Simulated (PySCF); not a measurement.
Gas-phase reaction: 2 C2Cl4 + C4H8 (1-butene) → 4 t-C2H2Cl2

Energies from PySCF, thermal terms from the rigid-rotor harmonic-oscillator model, ideal gas at 1 bar. S°(298 K) at PBE0/def2-TZVP differs from the NASA 1993 table for C4H8 (1-butene) (-15 J/mol/K); whether the harmonic model or the table's entry is off was not settled. † marks an energy on the PBE0/def2-TZVP geometry and frequencies; other levels use their own. 6-31G* has spherical d functions here. All species are closed-shell singlets. B3LYP is the form with VWN-RPA correlation. The harmonic model lacks anharmonicity and excited electronic states, which grow with temperature; levels with a mode under 35 cm⁻¹ are left out. Internal rotation in C4H8 (1-butene) is treated as a harmonic vibration of one conformer, which makes the entropy rough. Soft modes under 120 cm⁻¹ make the harmonic entropy rough for C2Cl4.

```json
[
 {"level": "B3LYP/6-31G*", "ΔE electronic, kJ": "16", "ΔH°(298 K), kJ": "8", "ΔS°(298 K), J/K": "187", "ΔG°(600 K), kJ": "-103"},
 {"level": "HF/def2-TZVP†", "ΔE electronic, kJ": "-24", "ΔH°(298 K), kJ": "-32", "ΔS°(298 K), J/K": "186", "ΔG°(600 K), kJ": "-143"},
 {"level": "PBE/def2-SVP", "ΔE electronic, kJ": "70", "ΔH°(298 K), kJ": "61", "ΔS°(298 K), J/K": "184", "ΔG°(600 K), kJ": "-48"},
 {"level": "PBE0/def2-QZVP†", "ΔE electronic, kJ": "51", "ΔH°(298 K), kJ": "43", "ΔS°(298 K), J/K": "186", "ΔG°(600 K), kJ": "-68"},
 {"level": "PBE0/def2-SVP†", "ΔE electronic, kJ": "72", "ΔH°(298 K), kJ": "64", "ΔS°(298 K), J/K": "186", "ΔG°(600 K), kJ": "-46"},
 {"level": "r2SCAN/def2-TZVP†", "ΔE electronic, kJ": "60", "ΔH°(298 K), kJ": "52", "ΔS°(298 K), J/K": "186", "ΔG°(600 K), kJ": "-59"},
 {"level": "ωB97M-V/def2-TZVP†", "ΔE electronic, kJ": "59", "ΔH°(298 K), kJ": "51", "ΔS°(298 K), J/K": "186", "ΔG°(600 K), kJ": "-60"},
 {"level": "ωB97X-V/def2-TZVP†", "ΔE electronic, kJ": "63", "ΔH°(298 K), kJ": "55", "ΔS°(298 K), J/K": "186", "ΔG°(600 K), kJ": "-56"}
]
```
ΔH° is lowest at HF/def2-TZVP† and highest at PBE0/def2-SVP†. No reference value is set beside these.
